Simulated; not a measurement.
Other spins and charges of CHAlP, quartet at one geometry

Geometry (PBE0/def2-TZVP stationary point for this spin, not checked as a minimum):

```xyz
4

Al    0.0000   -0.2534    1.2968
C     0.0000    1.0761   -0.0199
P     0.0000   -0.2668   -1.1206
H     0.0000    2.1582   -0.0415
```

Basis cc-pVDZ. Only valence electrons are correlated (noble-gas cores frozen). R marks a restricted (for open shells ROHF) determinant, U an unrestricted one.

Gaps are energies of the second state less the first, at fixed atoms, for a selection of the levels run; each method lands on the state that its own search finds for that charge and spin.

Unrestricted rows (U, and Kohn–Sham where it breaks symmetry) aren't spin-pure: their determinants' ⟨S²⟩ exceeds S(S+1) by up to 0.45, so they mix in states of higher spin. HF rows: RHF is the determinant under the cluster runs, UHF is the lowest solution found. Coupled cluster chose its determinant by a search with trial CCSD, here up to 0.20 eV above the lowest Hartree–Fock solution of its kind, and MP2 stands on that determinant too. For open shells CISD is restricted-active-space CI with the open shells as a complete middle space. A value is left out where its run failed or describes another state than the reference as far as symmetry and spin tell, or, spin-broken singlets apart, can't be checked.

Doublet less quartet: -1.508 eV at UCCSDT(Q).

```json
{"level": "UHF", "gap (eV)": "-1.220", "error (meV)": "288", "⟨S²⟩ where 0.1 over S(S+1) (first / second)": "– / 1.20"}
{"level": "RMP2", "gap (eV)": "-1.355", "error (meV)": "153", "⟨S²⟩ where 0.1 over S(S+1) (first / second)": "– / –"}
{"level": "UMP2", "gap (eV)": "-1.070", "error (meV)": "438", "⟨S²⟩ where 0.1 over S(S+1) (first / second)": "– / 1.20"}
{"level": "RCCSD", "gap (eV)": "-1.507", "error (meV)": "1", "⟨S²⟩ where 0.1 over S(S+1) (first / second)": "– / –"}
{"level": "UCCSD", "gap (eV)": "-1.514", "error (meV)": "-6", "⟨S²⟩ where 0.1 over S(S+1) (first / second)": "– / 1.20"}
{"level": "RCCSD(T)", "gap (eV)": "-1.522", "error (meV)": "-14", "⟨S²⟩ where 0.1 over S(S+1) (first / second)": "– / –"}
{"level": "UCCSD(T)", "gap (eV)": "-1.508", "error (meV)": "0", "⟨S²⟩ where 0.1 over S(S+1) (first / second)": "– / 1.20"}
{"level": "BCCD(T)", "gap (eV)": "-1.525", "error (meV)": "-17", "⟨S²⟩ where 0.1 over S(S+1) (first / second)": "– / –"}
{"level": "RCCSDT", "gap (eV)": "-1.518", "error (meV)": "-10", "⟨S²⟩ where 0.1 over S(S+1) (first / second)": "– / –"}
{"level": "UCCSDT", "gap (eV)": "-1.517", "error (meV)": "-9", "⟨S²⟩ where 0.1 over S(S+1) (first / second)": "– / 1.20"}
{"level": "RCCSDT(Q)", "gap (eV)": "-1.519", "error (meV)": "-11", "⟨S²⟩ where 0.1 over S(S+1) (first / second)": "– / –"}
{"level": "PBE", "gap (eV)": "-1.377", "error (meV)": "131", "⟨S²⟩ where 0.1 over S(S+1) (first / second)": "– / –"}
{"level": "r2SCAN", "gap (eV)": "-1.288", "error (meV)": "220", "⟨S²⟩ where 0.1 over S(S+1) (first / second)": "– / –"}
{"level": "PBE0", "gap (eV)": "-1.354", "error (meV)": "154", "⟨S²⟩ where 0.1 over S(S+1) (first / second)": "– / –"}
{"level": "B3LYP", "gap (eV)": "-1.481", "error (meV)": "27", "⟨S²⟩ where 0.1 over S(S+1) (first / second)": "– / –"}
{"level": "wB97M-V", "gap (eV)": "-1.575", "error (meV)": "-67", "⟨S²⟩ where 0.1 over S(S+1) (first / second)": "– / –"}
{"level": "B2PLYP", "gap (eV)": "-1.471", "error (meV)": "37", "⟨S²⟩ where 0.1 over S(S+1) (first / second)": "– / –"}
{"level": "RPA-PBE", "gap (eV)": "-1.611", "error (meV)": "-103", "⟨S²⟩ where 0.1 over S(S+1) (first / second)": "– / –"}
```

Q: PBE gives 6.149 eV for removing an electron, to the triplet. Estimate what UCCSDT(Q) gives in cc-pVDZ.

A: UCCSDT(Q) in cc-pVDZ gives 5.808 eV, so against it PBE is off by 0.341 eV, of which a good part can be the reference's own basis and frozen-core error.

| level | gap (eV) | error (meV) | ⟨S²⟩ where 0.1 over S(S+1) (first / second) |
| --- | --- | --- | --- |
| RHF | 5.369 | -439 | – / – |
| UHF | 5.427 | -381 | – / 2.27 |
| RMP2 | 5.811 | 3 | – / – |
| UMP2 | 5.901 | 93 | – / 2.21 |
| CISD | 5.726 | -82 | – / – |
| RCCSD | 5.776 | -32 | – / – |
| UCCSD | 5.798 | -10 | – / 2.21 |
| RCCSD(T) | 5.794 | -14 | – / – |
| UCCSD(T) | 5.795 | -13 | – / 2.21 |
| BCCD(T) | 5.787 | -21 | – / – |
| RCCSDT | 5.797 | -11 | – / – |
| UCCSDT | 5.801 | -7 | – / 2.21 |
| RCCSDT(Q) | 5.799 | -9 | – / – |
| r2SCAN | 6.223 | 415 | – / – |
| PBE0 | 6.177 | 369 | – / – |
| B3LYP | 6.090 | 282 | – / – |
| wB97M-V | 5.943 | 135 | – / – |
| B2PLYP | 5.882 | 74 | – / – |
| RPA-PBE | 5.953 | 145 | – / – |

Q: PBE gives 9.197 eV for removing an electron, to the quintet. Estimate what UCCSDT(Q) gives in cc-pVDZ.

A: UCCSDT(Q) in cc-pVDZ gives 8.865 eV, so against it PBE is off by 0.332 eV, of which a good part can be the reference's own basis and frozen-core error.

```csv
level,gap (eV),error (meV)
RHF,7.266,-1599
UHF,7.258,-1607
RMP2,8.959,94
UMP2,8.775,-90
CISD,8.346,-519
RCCSD,8.640,-225
UCCSD,8.648,-217
RCCSD(T),8.836,-29
UCCSD(T),8.821,-44
BCCD(T),8.831,-34
RCCSDT,8.826,-39
UCCSDT,8.830,-35
RCCSDT(Q),8.854,-11
r2SCAN,9.057,192
PBE0,8.986,121
B3LYP,9.040,175
wB97M-V,8.948,83
B2PLYP,8.934,69
RPA-PBE,9.072,207
```

Q: PBE gives 3.797 eV for sextet less quartet. Estimate what UCCSDT(Q) gives in cc-pVDZ.

A: UCCSDT(Q) in cc-pVDZ gives 3.580 eV, so against it PBE is off by 0.217 eV, of which a good part can be the reference's own basis and frozen-core error.

```json
{"level": "RMP2", "gap (eV)": "3.669", "error (meV)": "89"}
{"level": "RCCSD", "gap (eV)": "3.342", "error (meV)": "-238"}
{"level": "UCCSD", "gap (eV)": "3.352", "error (meV)": "-228"}
{"level": "RCCSD(T)", "gap (eV)": "3.548", "error (meV)": "-32"}
{"level": "RCCSDT(Q)", "gap (eV)": "3.569", "error (meV)": "-11"}
{"level": "r2SCAN", "gap (eV)": "3.518", "error (meV)": "-62"}
{"level": "PBE0", "gap (eV)": "3.509", "error (meV)": "-71"}
{"level": "wB97M-V", "gap (eV)": "3.880", "error (meV)": "300"}
{"level": "RPA-PBE", "gap (eV)": "3.694", "error (meV)": "114"}
```

In so small a basis the reference is far from its limit while semilocal and hybrid functionals are nearer theirs (RPA and double hybrids share part of the reference's basis error), so the functionals' errors here hold much of the reference's basis and frozen-core error, which can add to them or hide them.

Full CI isn't at hand for all of this; UCCSDT(Q) serves as the reference, and is uncertain by the last step of the cluster series or more. The frozen core follows each run's orbitals, which can shift R against U totals by a few meV.

Timing: 116 timed runs behind this (inputs of 4 atoms) took 2.3 s to 5.4 min of wall time each (median 15 s), on one thread of Intel Xeon at 2.5 GHz. Of these: PBE/cc-pVDZ (7 runs), 4.3 to 22 s each; PBE0/cc-pVDZ (7 runs), 4.6 to 11 s each; B2PLYP/cc-pVDZ (7 runs), 4.6 to 14 s each; B97M-V/cc-pVDZ, 20 s; BCCD(T)/cc-pVDZ (7 runs), 11 to 49 s each; CCSDT(Q)/cc-pVDZ (14 runs), 91 s to 5.4 min each. Launch command: `dft run in.yaml --threads 1 --pin off --events-out ev --progress --plain --max-ram 2393MiB`. The times give a sense of scale, and aren't a controlled comparison. The hosts were shared, and the program was a development build.
